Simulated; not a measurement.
## Band gap of cubic perovskite KNbO3 (cubic high-temperature phase) at several levels of theory

No measured value is used here.

| level (code) | value (eV) |
|---|---|
| LDA | ___ |
| PBE | 1.54 |
| r²SCAN+SOC | 1.86 (indirect) |
| r²SCAN0 | 3.82 |
| Hartree–Fock | 10.96 |

**Question.** Fill in the missing entries.

**Answer.** 
- LDA, value (eV): 1.46

Computed values are for a static lattice. Levels without +SOC have no spin–orbit coupling; where heavier elements are present it shifts gaps, mostly down, and can invert bands.  Values are at the measured cell. Cutoffs and k meshes differ between the levels. The program's density-functional and Hartree–Fock values are scalar-relativistic unless marked +SOC, with PAW data made under PBE.
